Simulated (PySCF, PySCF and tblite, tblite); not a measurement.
# C₄H₉NO: a path driven as ring inversion, and NMR exchange

Aim: the barrier and rate of ring inversion in C₄H₉NO (`CN1CCOC1`), and what it does to NMR lines.

Computed with tblite 0.8.0 (tight binding) and PySCF 2.14.0 (DFT, with response routines of our own); each step states its level. Atoms count from 0 throughout.

## 1. The molecule as given

15 atoms, charge 0, multiplicity 1; geometry from: force field or distance geometry start.

Bonds of the start (Å): C0–H6 1.09, C0–H7 1.09, C0–H8 1.09, C0–N1 1.46, C2–C3 1.54, C2–H10 1.10, C2–H9 1.09, C3–H11 1.09, C3–H12 1.10, C3–O4 1.43, C5–H13 1.09, C5–H14 1.10, N1–C2 1.46, N1–C5 1.46, O4–C5 1.42.

## 2. GFN2-xTB relaxation, start minimum

The job: settings as JSON, then the geometry in Å.

```
{"job": {"xc": "GFN2-xTB", "basis": "xTB", "kind": "relax"}, "charge": 0, "multiplicity": 1}
C      1.549400     0.036300    -0.637000
N      0.703600    -0.012300     0.555600
C     -0.322800    -1.046800     0.452100
C     -1.450400    -0.353000    -0.326200
O     -1.323600     1.036800    -0.027900
C     -0.103200     1.197800     0.683200
H      2.297100     0.829300    -0.537100
H      0.979100     0.236600    -1.548900
H      2.090300    -0.906300    -0.761400
H     -0.002600    -1.976600    -0.014700
H     -0.684000    -1.299500     1.455700
H     -1.350700    -0.500700    -1.397400
H     -2.445300    -0.704600     0.001700
H     -0.354100     1.359200     1.736200
H      0.412700     2.111900     0.344300
```

Started as:

```
OMP_NUM_THREADS=1 python ens_run.py task.json out
```

One launch serves the whole session.

What it wrote:

```text
step      E/eV     max force
  0    -547.91655    0.765
  1    -547.93857    0.343
  2    -547.95167    0.301
  3    -547.96358    0.271
  4    -547.97139    0.217
  5    -547.97516    0.137
  6    -547.97703    0.098
  7    -547.97817    0.095
  8    -547.97894    0.104
  9    -547.97951    0.073
 10    -547.98000    0.061
 11    -547.98052    0.070
 12    -547.98116    0.098
 13    -547.98201    0.119
 14    -547.98311    0.108
 15    -547.98451    0.094
 16    -547.98613    0.109
 17    -547.98777    0.122
 18    -547.98917    0.107
 19    -547.99026    0.091
 20    -547.99117    0.091
 21    -547.99206    0.091
 22    -547.99300    0.092
 23    -547.99383    0.077
 24    -547.99450    0.070
 25    -547.99514    0.070
 26    -547.99589    0.080
 27    -547.99683    0.091
 28    -547.99783    0.084
 29    -547.99870    0.071
 30    -547.99937    0.054
 31    -547.99986    0.055
 32    -548.00015    0.052
 33    -548.00039    0.042
 34    -548.00055    0.030
 35    -548.00068    0.025
 36    -548.00074    0.020
 37    -548.00083    0.017
 38    -548.00089    0.019
 39    -548.00096    0.018
 40    -548.00102    0.025
 41    -548.00110    0.032
 42    -548.00121    0.035
 43    -548.00133    0.033
 44    -548.00146    0.027
 45    -548.00157    0.028
 46    -548.00169    0.027
 47    -548.00183    0.038
 48    -548.00196    0.040
 49    -548.00206    0.027
 50    -548.00212    0.023
 51    -548.00217    0.017
 52    -548.00222    0.018
 53    -548.00225    0.016
 54    -548.00227    0.010
 55    -548.00228    0.010
 56    -548.00229    0.010
 57    -548.00230    0.007
 58    -548.00231    0.007
 59    -548.00231    0.007
 60    -548.00232    0.009
 61    -548.00232    0.006
 62    -548.00233    0.004
 63    -548.00233    0.004
 64    -548.00233    0.006
 65    -548.00233    0.004
 66    -548.00233    0.003
```

Hardware: 1 thread of Arm Neoverse V1, shared host.

The energy fell by 0.086 eV, and the atoms moved 0.17 Å (root mean square).

## 3. Relaxed scan, ring torsion 0 driven

The job: settings as JSON, then the geometry in Å.

```
{"job": {"xc": "GFN2-xTB", "basis": "xTB", "coordinate": [["t", [5, 1, 2, 3], 1.0]], "kind": "drive"}, "charge": 0, "multiplicity": 1}
C      1.609649     0.051615    -0.603988
N      0.693300     0.001563     0.524405
C     -0.316682    -1.040782     0.396175
C     -1.525089    -0.340592    -0.279742
O     -1.207780     1.038019    -0.263516
C     -0.120140     1.188192     0.633826
H      2.331192     0.846981    -0.424311
H      1.105748     0.237835    -1.560507
H      2.144145    -0.895149    -0.659044
H      0.057212    -1.886604    -0.176919
H     -0.588180    -1.380665     1.398793
H     -1.662256    -0.646182    -1.320670
H     -2.454591    -0.524710     0.271819
H     -0.492277     1.261019     1.668480
H      0.421335     2.097451     0.373287
```

What it wrote:

```text
point  coordinate     E/eV
  0     14.700     -547.98575
  1      0.200     -547.96196
  2    -14.200     -547.94592
  3    -28.700     -547.93443
```

Hardware: 1 thread of Arm Neoverse V1, shared host.

The highest point is number 3, 1.2 kcal/mol above the first.

## 4. Relaxed scan, ring torsion 4 driven

The job: settings as JSON, then the geometry in Å.

```
{"job": {"xc": "GFN2-xTB", "basis": "xTB", "coordinate": [["t", [4, 5, 1, 2], 1.0]], "kind": "drive"}, "charge": 0, "multiplicity": 1}
C      1.608958     0.064675    -0.609709
N      0.693489     0.008079     0.519107
C     -0.308224    -1.042204     0.391196
C     -1.522498    -0.351419    -0.283989
O     -1.215923     1.029602    -0.268069
C     -0.129461     1.188044     0.629187
H      2.320447     0.869777    -0.433749
H      1.102785     0.240521    -1.566967
H      2.155247    -0.875651    -0.660538
H      0.071958    -1.884720    -0.182614
H     -0.576248    -1.384870     1.393791
H     -1.657845    -0.658215    -1.324762
H     -2.450302    -0.542886     0.267830
H     -0.502102     1.257237     1.663947
H      0.404954     2.101483     0.369115
```

What it wrote:

```text
point  coordinate     E/eV
  0    -26.800     -547.96179
  1    -13.400     -547.93053
  2     -0.100     -547.91336
  3     13.100     -547.91274
  4     26.200     -547.92073
  5     39.300     -547.93475
```

The highest point is number 3, 1.1 kcal/mol above the first.

## 5. Nudged elastic band, leg 1

The job: settings as JSON, then the geometry in Å.

```
{"job": {"xc": "GFN2-xTB", "basis": "xTB", "kind": "neb"}, "charge": 0, "multiplicity": 1}
C      1.609649     0.051615    -0.603988
N      0.693300     0.001563     0.524405
C     -0.316682    -1.040782     0.396175
C     -1.525089    -0.340592    -0.279742
O     -1.207780     1.038019    -0.263516
C     -0.120140     1.188192     0.633826
H      2.331192     0.846981    -0.424311
H      1.105748     0.237835    -1.560507
H      2.144145    -0.895149    -0.659044
H      0.057212    -1.886604    -0.176919
H     -0.588180    -1.380665     1.398793
H     -1.662256    -0.646182    -1.320670
H     -2.454591    -0.524710     0.271819
H     -0.492277     1.261019     1.668480
H      0.421335     2.097451     0.373287
```

What it wrote:

```text
image   E - E0 / eV
  0       0.0000
  1       0.0390
  2       0.0737
  3       0.0379
  4       0.0803
  5       0.0826
  6       0.0674
```

The highest point is number 5, 1.9 kcal/mol above the first.

## 6. Saddle search, leg 1

The job: settings as JSON, then the geometry in Å.

```
{"job": {"xc": "GFN2-xTB", "basis": "xTB", "kind": "saddle"}, "charge": 0, "multiplicity": 1}
C      1.785380     0.019095    -0.303850
N      0.572875    -0.015819     0.476809
C     -0.366795    -1.077261     0.117757
C     -1.707872    -0.343237    -0.036362
O     -1.522707     0.877578     0.647783
C     -0.188667     1.225185     0.436617
H      2.413148     0.828399     0.065577
H      1.602899     0.177881    -1.379422
H      2.314911    -0.922194    -0.169706
H     -0.080165    -1.590964    -0.805066
H     -0.403535    -1.805157     0.933593
H     -1.925403    -0.152922    -1.098283
H     -2.550576    -0.861423     0.418795
H      0.121520     1.900912     1.238602
H     -0.065012     1.739929    -0.542846
```

What it wrote:

```text
step      E/eV     max force
  0    -547.91969   0.0128
  1    -547.91738   0.0547
  2    -547.91933   0.0101
  3    -547.91808   0.0207
  4    -547.91749   0.0121
  5    -547.91664   0.0180
  6    -547.91583   0.0097
  7    -547.91357   0.0693
  8    -547.91503   0.0097
  9    -547.91425   0.0167
 10    -547.91355   0.0158
 11    -547.91269   0.0154
 12    -547.91165   0.0468
 13    -547.91232   0.0052
 14    -547.91187   0.0151
 15    -547.91160   0.0188
 16    -547.91160   0.0119
 17    -547.91159   0.0024
lowest wavenumbers (cm-1): -60.5 205.0 229.3 365.9 386.4 615.9
```

Point group C1; 1 imaginary mode, 60i cm⁻¹, carried by C0, C5, O4, C2. Steps downhill from it reached both ends.

## 7. Shieldings, start: PBE0/pcSseg-1 in acetone

The job: settings as JSON, then the geometry in Å.

```
{"job": {"kind": "nmr", "xc": "PBE0", "basis": "pcSseg-1", "solvent": "acetone", "pop": false}, "charge": 0, "multiplicity": 1}
C      1.609649     0.051615    -0.603988
N      0.693300     0.001563     0.524405
C     -0.316682    -1.040782     0.396175
C     -1.525089    -0.340592    -0.279742
O     -1.207780     1.038019    -0.263516
C     -0.120140     1.188192     0.633826
H      2.331192     0.846981    -0.424311
H      1.105748     0.237835    -1.560507
H      2.144145    -0.895149    -0.659044
H      0.057212    -1.886604    -0.176919
H     -0.588180    -1.380665     1.398793
H     -1.662256    -0.646182    -1.320670
H     -2.454591    -0.524710     0.271819
H     -0.492277     1.261019     1.668480
H      0.421335     2.097451     0.373287
```

What it wrote:

```text
coarse grid: 12072 points
cycle   1  E = -287.3260229090  dE =  7.834e-01  |g| = 5.437e-01  |ddm| = 3.279e+00
cycle   2  E = -287.2865180793  dE =  3.950e-02  |g| = 7.346e-01  |ddm| = 8.692e-01
cycle   3  E = -287.3805824331  dE = -9.406e-02  |g| = 6.926e-02  |ddm| = 5.301e-01
cycle   4  E = -287.3813652854  dE = -7.829e-04  |g| = 2.580e-02  |ddm| = 6.256e-02
cycle   5  E = -287.3815059604  dE = -1.407e-04  |g| = 7.576e-03  |ddm| = 2.490e-02
cycle   6  E = -287.3815168814  dE = -1.092e-05  |g| = 2.183e-03  |ddm| = 6.887e-03
cycle   7  E = -287.3815178257  dE = -9.443e-07  |g| = 2.469e-04  |ddm| = 1.421e-03
final grid: 115384 points
cycle   8  E = -287.4276315358  dE = -2.885e-05  |g| = 1.168e-02  |ddm| = 2.673e-02
cycle   9  E = -287.4276094488  dE =  2.209e-05  |g| = 1.620e-02  |ddm| = 1.705e-02
cycle  10  E = -287.4276584807  dE = -4.903e-05  |g| = 1.412e-03  |ddm| = 9.880e-03
cycle  11  E = -287.4276588839  dE = -4.032e-07  |g| = 1.441e-04  |ddm| = 1.049e-03
cycle  12  E = -287.4276588876  dE = -3.693e-09  |g| = 4.852e-05  |ddm| = 1.325e-04
cycle  13  E = -287.4276588879  dE = -3.567e-10  |g| = 2.447e-05  |ddm| = 5.653e-05
converged SCF energy = -287.4276588879

GIAO shielding tensors (ppm)
atom      isotropic    diamagn.    paramagn.     s11        s22        s33       span
  0 C      142.667     247.694    -105.027    108.294    133.235    186.473     78.179
  1 N      205.222     323.554    -118.332    159.094    202.911    253.660     94.566
  2 C      131.263     249.116    -117.853     96.907    123.221    173.661     76.754
  3 C      121.353     246.057    -124.704     82.716    105.801    175.543     92.827
  4 O      283.199     399.676    -116.477    180.307    307.946    361.344    181.037
  5 C       95.244     245.919    -150.674     52.378    106.463    126.891     74.513
  6 H       29.164      29.710      -0.546     24.692     26.380     36.419     11.727
  7 H       29.100      30.833      -1.732     24.165     27.357     35.780     11.615
  8 H       29.283      29.935      -0.652     24.785     27.001     36.063     11.279
  9 H       28.782      31.152      -2.370     24.994     27.141     34.211      9.217
 10 H       28.471      30.584      -2.113     22.894     26.688     35.830     12.935
 11 H       27.557      29.724      -2.167     23.693     25.474     33.504      9.811
 12 H       27.982      29.095      -1.112     23.183     26.242     34.522     11.340
 13 H       27.365      29.996      -2.631     21.271     26.387     34.436     13.165
 14 H       27.078      30.117      -3.039     22.690     26.093     32.450      9.761
```

It took 14 s on 1 thread of Arm Neoverse V1, shared host; peak memory 0.82 GiB.

Key values: HOMO -6.67 eV, LUMO 1.54 eV; dipole 1.59 D.

(Continued in part 2 of 2.)
